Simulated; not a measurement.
# HNAl, doublet in 6-31G: errors against full CI

Geometry: a PBE0/def2-TZVP stationary point for this spin, not checked as a minimum.

```csv
atom,x (Å),y (Å),z (Å)
Al,0.0000,0.0327,0.6365
N,0.0000,-0.1067,-1.0953
H,0.0000,0.6075,-1.8184
```

Basis 6-31G. Only valence electrons are correlated (noble-gas cores frozen), which leaves 9 electrons in 18 orbitals. Prefix R: restricted or restricted open-shell reference. Active spaces: valence = (9e, 9o) chosen from the atoms' valence shells.

Full CI is exact within this basis and frozen core; it isn't the basis-set limit.

Coupled cluster chose its determinant by trial CCSD, here up to 0.04 eV above the lowest Hartree–Fock solution of its kind, and MP2 stands on that determinant too. For open shells CISD is restricted-active-space CI with the open shells as a complete middle space.

The UHF ⟨S²⟩ is 0.921. The T1 diagnostic (RCCSD) is 0.1158. The largest doubles amplitude (RCCSD) is 0.109. The T1 diagnostic (UCCSD) is 0.0809.

Problem. From what is known of these methods and the diagnostics, rank them by the size of their error in total energy against full CI in 6-31G, smallest first (an estimate: the text doesn't fix the numbers).
A. RCCSDT
B. MRCISD (valence space)
C. BCCD(T)
D. RCCSDT(Q)
E. RMP2

Solution. D (0.8 kJ/mol), A (2.2 kJ/mol), C (6.1 kJ/mol), B (17.1 kJ/mol), E (102.0 kJ/mol).

All errors are against full CI in 6-31G. Below it: RCCSDT(Q). With T1 at 0.116 and a doubles amplitude of 0.11 one determinant is a poor start. Within each family the higher level lies nearer, as is usual though not guaranteed.

The full-CI state has the irrep A' of Cs, in the program's axes.

Natural occupations of full CI about the gap: 1.980 1.963 1.913 1.853 1.029 0.090 0.079 0.030 0.026 0.011; effectively unpaired electrons, Σ n²(2−n)², 1.17.

Cost: 21 timed runs behind this (inputs of 3 atoms) took 0.45 s to 5.3 min of wall time each (median 2.1 s), on one thread of Arm Neoverse V1. Of these: PBE0/6-31G, 1.1 s; PBE/6-31G, 1.2 s; BCCD(T)/6-31G, 2.1 s; CCSD(T)/6-31G (2 runs), 2.1 to 3.2 s each; CCSDT(Q)/6-31G (2 runs), 5.5 to 6 s each; CCSDTQ/6-31G, 48 s. Launch command: `dft run in.yaml --threads 1 --pin off --events-out ev --progress --plain --max-ram 2393MiB`. Each time covers all that its run computed. The hosts were shared, and the program was a development build.
